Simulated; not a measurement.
Reactions of `FC1(F)OC1Cl`.

Isolated molecules relaxed with PBE0-D4/def2-TZVP; ΔE leaves out vibrations. CCSD(T)/CBS is the MP2 limit (def2-TZVPP, def2-QZVPP) plus CCSD(T) − MP2 in def2-TZVPP, frozen cores. This one scheme is used for every species, atoms too. For atomizations the MP2-based limit and the directly extrapolated one differ by several kJ/mol either way, and by 10 to 25 for some Ge, Se and Sn compounds, so smaller differences from it don't rank the levels. DFT in def2-TZVPP. B3LYP here is the variant with VWN-RPA as its local correlation; programs differ in this. Open shells (•) are unrestricted, without spin–orbit coupling. Spin–orbit coupling would lower the free atoms: a little for C, Cl, F, O.

| reaction | CCSD(T)/CBS(def2) (kJ/mol) |
| --- | --- |
| `FC1(F)OC1Cl` + H₂ → `F[C@H]1O[C@@H]1Cl` + H–F | -81 |
| `FC1(F)OC1Cl` → 2 C• + Cl• + 2 F• + H• + O• | ? |
| `FC1(F)OC1Cl` + H₂ → `FC1(F)CO1` + HCl | -87 |
| `FC1(F)OC1Cl` + H–F → `FC1OC1(F)F` + HCl | 8 |

Q: Fill in the missing values. (Best estimate.)

A: The calculation gave: `FC1(F)OC1Cl` → 2 C• + Cl• + 2 F• + H• + O•: +2745.6 kJ/mol.

Largest T1 diagnostic: 0.013, for `FC1OC1(F)F`.

Wall times of runs on species here: PBE0-D4/def2-TZVP vibrational analysis (6 runs), 0.15 to 95 s each. They ran on 2 to 4 threads of Arm Neoverse V2 or Intel Xeon Platinum 8375C (where recorded). Some shared hosts; development build.
